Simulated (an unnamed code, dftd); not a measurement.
Species: C$_{2}$H$_{5}$S, charge 0, doublet. C2H5S (SMILES C[CH]S, doublet).
B3LYP-D3(BJ)/def2-TZVP minimum from the unnamed code:
```xyz
8

C      1.5338     0.7218    -0.0560
C      0.0541     0.7144    -0.2059
S     -0.8025    -0.7472     0.1583
H     -2.0411    -0.3097    -0.1192
H     -0.4490     1.4656    -0.7967
H      1.9039     1.7455     0.0258
H      1.8495     0.1784     0.8388
H      2.0484     0.2585    -0.9100
```
Charge 0, spin multiplicity 2.

Quantity: enthalpy of formation at 298 K (by atomisation, with harmonic B3LYP-D3(BJ) thermal terms and the atoms' measured values of the G2/97 table; no spin-orbit terms), in kcal/mol. Radicals and triplets start from unrestricted determinants; spin-orbit coupling is neglected. Cores are frozen in correlated methods. Rows without X2C or -DK are non-relativistic. CBS(X,Y): correlation extrapolated as X^-3, Hartree-Fock from the larger set. A bracket is a step between two methods taken in the basis named. Functionals run without relativity, which enters their misses. Double hybrids freeze cores in their MP2 part. 'core' is core correlation in cc-pwCVTZ (1s frozen past Ne), 'X2C' scalar relativity in cc-pVTZ-DK, both at CCSD(T). Where a partner has so few electrons that a lower coupled-cluster level is exact, that level stands in.

```json
[
 {"level": "HF/cc-pV(Q+d)Z", "program": "unnamed code", "enthalpy of formation at 298 K (kcal/mol)": "201.3", "difference against the last row": "172.5"},
 {"level": "PBE-D3(BJ)/def2-TZVPD", "program": "unnamed code + dftd3", "enthalpy of formation at 298 K (kcal/mol)": "13.9", "difference against the last row": "-14.9"},
 {"level": "PBE0-D3(BJ)/def2-TZVPD", "program": "unnamed code + dftd3", "enthalpy of formation at 298 K (kcal/mol)": "23.3", "difference against the last row": "-5.5"},
 {"level": "CAM-B3LYP/def2-TZVPD", "program": "unnamed code", "enthalpy of formation at 298 K (kcal/mol)": "29.7", "difference against the last row": "0.9"},
 {"level": "wB97M-V/def2-TZVPD", "program": "unnamed code", "enthalpy of formation at 298 K (kcal/mol)": "28.1", "difference against the last row": "-0.7"},
 {"level": "B2GP-PLYP-D3(BJ)/def2-TZVPD", "program": "unnamed code + dftd3", "enthalpy of formation at 298 K (kcal/mol)": "39.3", "difference against the last row": "10.5"},
 {"level": "B2GP-PLYP-D4/def2-TZVPD", "program": "unnamed code + dftd4", "enthalpy of formation at 298 K (kcal/mol)": "40.1", "difference against the last row": "11.3"},
 {"level": "MP2/aug-cc-pV(D+d)Z", "program": "unnamed code", "enthalpy of formation at 298 K (kcal/mol)": "71.0", "difference against the last row": "42.2"},
 {"level": "CCSD/aug-cc-pV(D+d)Z", "program": "unnamed code", "enthalpy of formation at 298 K (kcal/mol)": "81.6", "difference against the last row": "52.8"},
 {"level": "CCSD/cc-pV(D+d)Z", "program": "unnamed code", "enthalpy of formation at 298 K (kcal/mol)": "86.9", "difference against the last row": "58.1"},
 {"level": "CCSD(T)/cc-pV(Q+d)Z", "program": "unnamed code", "enthalpy of formation at 298 K (kcal/mol)": "37.8", "difference against the last row": "9.0"},
 {"level": "CCSDT(Q)/cc-pV(D+d)Z", "program": "unnamed code", "enthalpy of formation at 298 K (kcal/mol)": "80.3", "difference against the last row": "51.5"},
 {"level": "CCSD(T)/CBS(cc-pV(T+d)Z,cc-pV(Q+d)Z) + [CCSDT(Q) - CCSD(T)]/cc-pV(D+d)Z + core + X2C", "program": "unnamed code", "enthalpy of formation at 298 K (kcal/mol)": "28.8", "difference against the last row": "0.0"}
]
```
